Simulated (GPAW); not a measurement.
# One shape, several levels: C2F2N (SMILES N#C[C](F)F)

Aim: a comparison of 3 runs (UPBE/real-space grid, U-vdW-DF/dzp, UPBE/dzp) of C2F2N. The job is set up through an ASE script.

The results are computed with GPAW 26.7.0.

2 further runs of the same task are left out: 1 that didn't finish, 1 set aside as unsound or not needed.

## (1) The structure to begin with

C2F2N has 5 atoms, charge 0, and is taken as a doublet. SMILES: `N#C[C](F)F`. The shape is that of a GFN2-xTB optimisation.

Bond lengths: N1–C2 1.159 Å, C2–C3 1.366 Å, C3–F4 1.319 Å, C3–F5 1.319 Å. Angles: N1–C2–C3 179.8°, C2–C3–F4 123.9°, C2–C3–F5 123.8°, F4–C3–F5 112.4°.

## (2) The charge distribution at UPBE/real-space grid (scalar-relativistic datasets) (run 1)

sp.py

```python
import numpy as np
from ase import Atoms
from ase.units import Bohr, Debye
from gpaw import GPAW

# Geometry
positions_bohr = np.array(
              [[  1.693969,  -1.667513,   3.035940],
               [  0.732080,  -0.724597,   1.309183],
               [ -0.400301,   0.393951,  -0.723293],
               [ -2.095234,  -0.730852,  -2.162678],
               [  0.069504,   2.728991,  -1.459133]])
atoms = Atoms(["N", "C", "C", "F", "F"], positions=positions_bohr * Bohr)
atoms.center(vacuum=4.5)
atoms.set_initial_magnetic_moments([0.2, 0.2, 0.2, 0.2, 0.2])

# Ground state
calculator = GPAW(mode="fd",
                  h=0.18,
                  xc="PBE",
                  occupations={"name": "fermi-dirac", "width": 0.0, "fixmagmom": True},
                  maxiter=150,
                  symmetry="off",
                  txt="-")
atoms.calc = calculator

energy = atoms.get_potential_energy()
print(f"Energy = {energy:.5f} eV")
forces = atoms.get_forces()
print("Forces (eV/Ang)")
for symbol, f in zip(atoms.symbols, forces):
    print(f'{symbol:2} {f[0]:9.4f} {f[1]:9.4f} {f[2]:9.4f}')
dipole = atoms.get_dipole_moment() / Debye
print(f"Dipole                  {np.linalg.norm(dipole):.3f} D")
print("Moments:", atoms.get_magnetic_moments().round(3))
```

Command:

```sh
$ python3 -u sp.py | tee sp.out
```

Output:

```text
[...]
Number of symmetries: 1
[...]
  Number of IBZ points: 1
[...]
Spin-components: 2 (collinear spins)
Bands:           20
[...]
  Valence electrons: 27.0
[...]
  Grid points: [60 64 64]
  Charge: 0.0  # |e|
[...]
    cutoffs:
[...]
occupation numbers:
  Fixed magnetic moment: 1.000
[...]
xc functional:
  name: PBE with 2 nearest neighbor stencil
[...]
|iter     |     time |      energy | eigst |  dens |  magmom |
[...]
|iter:   1| 00:00:05 |  -34.281047 | +1.18 |       |  +0.9987|
[...]
|iter:  16| 00:00:59 |  -32.061906c| -7.55c| -5.75c|  +1.0000|
Converged in 16 steps
[...]
Energy contributions relative to reference atoms: (reference = -8965.139306)
Energy contributions:
  Kinetic:          38.301848
  Coulomb:         -40.468180
  Zero:              1.046652
  External:          0.000000
  Xc:              -30.942226
  Entropy:           0.000000
  Spinorbit:         0.000000
  ----------------------------
  Free energy:     -32.061906
  Extrapolated:    -32.061906
dipole moment: (-0.194390, 0.190118, -0.348604)  # |e|*Ang
Total magnetic moment: (0.000000, 0.000000, 1.000000)
Local magnetic moments
|        x |        y |         z |
|----------|----------|-----------|
| 0.000000 | 0.000000 |  0.127571 |  # N    0
| 0.000000 | 0.000000 | -0.034010 |  # C    1
| 0.000000 | 0.000000 |  0.238819 |  # C    2
| 0.000000 | 0.000000 |  0.063935 |  # F    3
| 0.000000 | 0.000000 |  0.063835 |  # F    4
Fermi levels: -3.373, -5.115
Eigenvalues  # (at kpt = [0.000, 0.000, 0.000])
[...]
Gap: 2.066 eV
Transition (v -> c):
[...]
Forces (eV/Ang)
N     0.9344   -0.9287    1.7260
C    -0.7785    0.7608   -1.3977
C    -0.1802    0.2248   -0.3738
F    -0.1983   -0.3328   -0.0512
F    -0.0681    0.2127    0.0033
Dipole                  2.124 D
Moments: [ 0.128 -0.034  0.239  0.064  0.064]
```

Run time: 60 s. Hardware: 1 thread of Intel Xeon Platinum 8488C (Sapphire Rapids), shared host; peak memory 0.92 GiB.

## (3) The charge distribution at U-vdW-DF/dzp (scalar-relativistic datasets) (run 2)

run.sdf

```

     RDKit          3D

  5  4  0  0  0  0  0  0  0  0999 V2000
    0.8964   -0.8824    1.6065 N   0  0  0  0  0  1  0  0  0  0  0  0
    0.3874   -0.3834    0.6928 C   0  0  0  0  0  2  0  0  0  0  0  0
   -0.2118    0.2085   -0.3827 C   0  0  0  0  0  3  0  0  0  0  0  0
   -1.1087   -0.3867   -1.1444 F   0  0  0  0  0  0  0  0  0  0  0  0
    0.0368    1.4441   -0.7721 F   0  0  0  0  0  0  0  0  0  0  0  0
  2  1  1  0
  3  2  1  0
  4  3  1  0
  5  3  1  0
M  RAD  3   1   3   2   3   3   2
M  END
$$$$
```

calc.py

```python
import numpy as np
from ase.io import read
from ase.units import Debye
from gpaw import GPAW
from gpaw.utilities.adjust_cell import adjust_cell

# Set up the molecule
molecule = read("run.sdf")
adjust_cell(molecule, 4.0, h=0.16)
molecule.set_initial_magnetic_moments([0.2, 0.2, 0.2, 0.2, 0.2])

# Calculator
calc = GPAW(mode="lcao",
            basis="dzp",
            h=0.16,
            xc={"name": "vdW-DF", "backend": "libvdwxc"},
            occupations={"name": "fermi-dirac", "width": 0.02, "fixmagmom": True},
            maxiter=120,
            symmetry="off",
            txt="run.txt")
molecule.calc = calc

energy = molecule.get_potential_energy()
print(f"Energy = {energy:.5f} eV")
forces = molecule.get_forces()
print("Forces (eV/Ang)")
for symbol, f in zip(molecule.symbols, forces):
    print(f'{symbol:2} {f[0]:9.4f} {f[1]:9.4f} {f[2]:9.4f}')
dipole = molecule.get_dipole_moment() / Debye
print(f"Dipole                  {np.linalg.norm(dipole):.3f} D")
print("Moments:", molecule.get_magnetic_moments().round(3))
```

Command:

```sh
$ python calc.py
```

Output:

```text
Energy = -57.86433 eV
Forces (eV/Ang)
N     2.0212   -1.9822    3.6222
C    -1.3363    1.3172   -2.3912
C    -0.1740    0.1798   -0.3145
F    -0.9337   -0.8397   -0.7050
F     0.4596    1.3352   -0.2196
Dipole                  2.024 D
Moments: [ 0.133 -0.04   0.247  0.066  0.066]
```

run.txt:

```text
__  _  _
 | _ |_)|_||  |
 |__||  | ||/\| - 26.7.0

units:  Angstrom and eV
cores:  1
OpenMP: False

Versions:
  Python: 3.12.14
  ASE:    3.29.0
  Numpy:  2.5.5
  Scipy:  1.18.1
  Libxc:  7.0.0

        _gpaw.cpython-312-x86_64-linux-gnu.so

[... 60 lines left out ...]
|   |                                coordinates |     weight |
[... 147 lines left out ...]
  Fourier metric: weight=20.0, sigma=0.015
[... 205 lines left out ...]
Reference energy: -8972.704096  # eV
[... 35 lines left out ...]
convergence criteria:
[... 14 lines left out ...]
Converged in 12 steps
[... 15 lines left out ...]
dipole moment: (-0.185317, 0.180910, -0.332292)  # |e|*Ang
[... 30 lines left out ...]
Forces  # eV/Ang
|        x |        y |        z |
|----------|----------|----------|
|  2.02123 | -1.98220 |  3.62223 |  # N    0
| -1.33631 |  1.31717 | -2.39118 |  # C    1
| -0.17402 |  0.17983 | -0.31453 |  # C    2
| -0.93374 | -0.83973 | -0.70505 |  # F    3
|  0.45964 |  1.33523 | -0.21957 |  # F    4

Force computation time: 0.341  # s

timing:  # [seconds]
  Total:  72.727  # ━━━━━━━━━━━━━━━━━━━━━━━━━━━━━━━━━━━━━━━━━━━━━━━━━━━━━━━━━
  Init:   15.873  # ━━━━━━━━━━━━╸
  SCF:    56.476  # ━━━━━━━━━━━━━━━━━━━━━━━━━━━━━━━━━━━━━━━━━━━━╸
  Forces:  0.341  # ╸

Max RSS: 2250.094  # MiB
```

Run time: 73 s. Hardware: 1 thread of Intel Xeon Platinum 8488C (Sapphire Rapids), shared host; peak memory 2.2 GiB.

## (4) The charge distribution at UPBE/dzp (scalar-relativistic datasets) (run 3)

c2f2n.sdf

```

     RDKit          3D

  5  4  0  0  0  0  0  0  0  0999 V2000
    0.8964   -0.8824    1.6065 N   0  0  0  0  0  1  0  0  0  0  0  0
    0.3874   -0.3834    0.6928 C   0  0  0  0  0  2  0  0  0  0  0  0
   -0.2118    0.2085   -0.3827 C   0  0  0  0  0  3  0  0  0  0  0  0
   -1.1087   -0.3867   -1.1444 F   0  0  0  0  0  0  0  0  0  0  0  0
    0.0368    1.4441   -0.7721 F   0  0  0  0  0  0  0  0  0  0  0  0
  2  1  1  0
  3  2  1  0
  4  3  1  0
  5  3  1  0
M  RAD  3   1   3   2   3   3   2
M  END
$$$$
```

sp.py

```python
import numpy as np
from ase.io import read
from ase.units import Debye
from gpaw import GPAW

atoms = read("c2f2n.sdf")
atoms.center(vacuum=4.5)
atoms.set_initial_magnetic_moments([0.2, 0.2, 0.2, 0.2, 0.2])

calc = GPAW(mode="lcao",
            h=0.18,
            maxiter=150,
            xc="PBE",
            occupations={"name": "fermi-dirac", "width": 0.0, "fixmagmom": True},
            symmetry="off",
            basis="dzp",
            txt="-")
atoms.calc = calc

energy = atoms.get_potential_energy()
print(f"Energy                  {energy:.5f} eV")
forces = atoms.get_forces()
print("Forces (eV/Ang)")
for symbol, f in zip(atoms.symbols, forces):
    print(f'{symbol:2} {f[0]:9.4f} {f[1]:9.4f} {f[2]:9.4f}')
dipole = atoms.get_dipole_moment() / Debye
print(f"Dipole = {np.linalg.norm(dipole):.3f} D")
print("Moments:", atoms.get_magnetic_moments().round(3))
```

Command:

```sh
$ python sp.py > sp.log
```

Output:

```text
[...]
Number of symmetries: 1
[...]
  Number of IBZ points: 1
[...]
basis functions: 65
Spin-components: 2 (collinear spins)
Bands:           20
[...]
  Valence electrons: 27.0
[...]
  Grid points: [60 64 64]
  Charge: 0.0  # |e|
[...]
    cutoffs:
[...]
occupation numbers:
  Fixed magnetic moment: 1.000
[...]
xc functional:
  name: PBE with 2 nearest neighbor stencil
[...]
|iter     |     time |      energy | eigst |  dens |  magmom |
[...]
|iter:   1| 00:00:06 |  -30.351071 |      c|       |  +0.9988|
[...]
|iter:  11| 00:00:19 |  -29.158672c|      c| -4.07c|  +1.0000|
Converged in 11 steps
[...]
Energy contributions relative to reference atoms: (reference = -8965.139306)
Energy contributions:
  Kinetic:          32.815806
  Coulomb:         -31.530572
  Zero:              0.930756
  External:          0.000000
  Xc:              -31.374663
  Entropy:           0.000000
  Spinorbit:         0.000000
  ----------------------------
  Free energy:     -29.158672
  Extrapolated:    -29.158672
dipole moment: (-0.193098, 0.188810, -0.346272)  # |e|*Ang
Total magnetic moment: (0.000000, 0.000000, 0.999990)
Local magnetic moments
|        x |        y |         z |
|----------|----------|-----------|
| 0.000000 | 0.000000 |  0.127753 |  # N    0
| 0.000000 | 0.000000 | -0.034839 |  # C    1
| 0.000000 | 0.000000 |  0.239003 |  # C    2
| 0.000000 | 0.000000 |  0.067511 |  # F    3
| 0.000000 | 0.000000 |  0.067425 |  # F    4
Fermi levels: -2.963, -4.719
Eigenvalues  # (at kpt = [0.000, 0.000, 0.000])
[...]
Gap: 2.157 eV
Transition (v -> c):
[...]
Forces (eV/Ang)
N     1.9587   -1.9592    3.5075
C    -1.4016    1.3596   -2.4707
C    -0.3125    0.3036   -0.5688
F    -0.6319   -0.5622   -0.4041
F     0.2725    0.8871   -0.1163
Dipole = 2.109 D
Moments: [ 0.128 -0.035  0.239  0.068  0.067]
```

Wall time 19 s (1 thread of Intel Xeon Platinum 8488C (Sapphire Rapids), shared host); peak memory 0.87 GiB.

## (5) The series

```csv
run,level,mode,grid spacing,energy (Eh),dipole moment (D),HOMO energy (eV),LUMO energy (eV),wall time
1,UPBE/real-space grid (scalar-relativistic datasets),fd,0.18,-330.641046,2.12,-5.82,-4.41,60 s
2,U-vdW-DF/dzp (scalar-relativistic datasets),lcao,0.16,-331.867269,2.02,-5.61,-4.18,73 s
3,UPBE/dzp (scalar-relativistic datasets),lcao,0.18,-330.534354,2.11,-5.40,-4.04,19 s
```

## (6) Summary of results

| quantity | value |
| --- | --- |
| run 3: energy as printed (from the program's reference atoms) | -29.1587 eV |
| run 3: dipole moment | 2.11 D |
| run 3: HOMO energy (highest over α and β) | -5.40 eV |
| run 3: LUMO energy (lowest over α and β) | -4.04 eV |
| run 3: largest force on an atom | 4.470 eV/Å |

The dipole moment (its size) runs from 2.02 D (U-vdW-DF/dzp) to 2.12 D (UPBE/real-space grid). The two ends differ in method and basis. Totals of different functionals can't be ranked against each other. All runs together took 2.6 min, the longest 73 s.
